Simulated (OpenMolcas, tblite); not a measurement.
## C3H4F2 (SMILES C/C(F)=C/F): methods side by side

C3H4F2 has 9 atoms, charge 0, and is taken as a singlet. SMILES: `C/C(F)=C/F`. The coordinates come from a PBE0-D4/def2-TZVP relaxation.

Quantity: the dipole moment, in D. The values are calculated.

```tsv
level	kind	program	value (D)	CPU time
IPEA1-xTB	semi-empirical	tblite	4.29	–
HF/def2-SVP	Hartree–Fock	OpenMolcas	3.27	8.5 s
SVWN5/def2-SVP	LDA	OpenMolcas	2.46	28 s
BLYP/def2-SVP	GGA	OpenMolcas	2.32	40 s
M06-L/def2-SVP	meta-GGA	OpenMolcas	2.63	51 s
BHLYP/def2-SVP	global hybrid	OpenMolcas	2.92	35 s
PBE0/def2-SVP	global hybrid	OpenMolcas	2.68	38 s
```

The values span 2.32 to 4.29 D. Magnitudes only. CPU times are rough (shared hosts, several kinds of processor).

Hardware used for the timed runs behind this: one thread of Arm Neoverse V1. The machines were shared with other jobs.
